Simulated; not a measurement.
## How the vacancy formation energy of hcp Zr moves with the method

No measured value is used here.

```
level (code)     value (eV)
---------------  ----------
LDA           2.14
PBE           2.12
r²SCAN         ___
```

**Question.** Some entries are withheld; supply them.

**Answer.** 
- r²SCAN, value (eV): 2.34

Sites in the supercell: LDA 36, PBE 36, r²SCAN 36. Each level is taken at its own relaxed cell. The program's density-functional and Hartree–Fock values are scalar-relativistic unless marked +SOC, with PAW data made under PBE.
